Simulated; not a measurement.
Input for the program: R-wB97M-V/def2-TZVPPD on SiH4 (SMILES [SiH4]) with ghost functions. Files ending in .json are basis or fitting sets from the Basis Set Exchange.

Input:
```yaml
crystal:
  periodic: [false, false, false]
  atoms:
    - {symbol: Si, position_ang: [-0.17786572, -0.08132707, 3.25419089]}
    - {symbol: H, position_ang: [-0.31464732, 1.38828997, 3.33470284]}
    - {symbol: H, position_ang: [-1.15899545, -0.62873967, 2.29142898]}
    - {symbol: H, position_ang: [-0.41559670, -0.67769408, 4.58898788]}
    - {symbol: H, position_ang: [1.19066614, -0.43091569, 2.80763191]}
basis:
  gaussian:
    orbitals: def2-TZVPPD.json
    ghost_atoms:
      - {symbol: Cl, position_ang: [0.62551507, 1.13809305, -0.22468063]}
      - {symbol: H, position_ang: [1.11864222, -0.03363166, -0.05764518]}
hamiltonian:
  xc: {name: wB97M-V}
scf: {lower_state_search: off}
```

The log:

```
WARN dft: RAYON_NUM_THREADS=2 ignored (pool sized by the plan → 2); use --threads N
Functional definition: wB97M-V
these checks for a lower state are left out or cut short: stability, starts, cluster_reference, orbital_swaps, neighbouring_geometries, increment
integrals: 0.12 GiB planned
921 factors; their error is unknown
integrals: 0.15 GiB planned
251 factors; integrals over basis functions are off by at most 4.1e-5 eV
mean field: 0.89 GiB planned
mean field evaluation 1: about -7941.3987 eV, gradient 6.2e0 eV
mean field evaluation 2: about -7941.5344 eV, gradient 1.1e0 eV
mean field evaluation 4: about -7941.5467 eV, gradient 3.7e-1 eV
mean field evaluation 8: about -7941.5490 eV, gradient 2.3e-2 eV
mean field -7941.54904397 eV, -291.8465443908 hartree, gradient 3.5e-6 eV, S^2 0.000000; 0 other end points of the search recorded, 0 dependent functions left out
reference -7941.54909147 eV, -291.8465461360 hartree; 9, 9 occupied and 175, 175 virtual orbitals, 921 factors
Total energy: -7941.54909147 eV, -291.8465461360 hartree
Checks for a lower state left out: stability, starts, cluster_reference, orbital_swaps, neighbouring_geometries, increment
```

The run converged.

Cost: about 5 core-seconds (a rough figure).
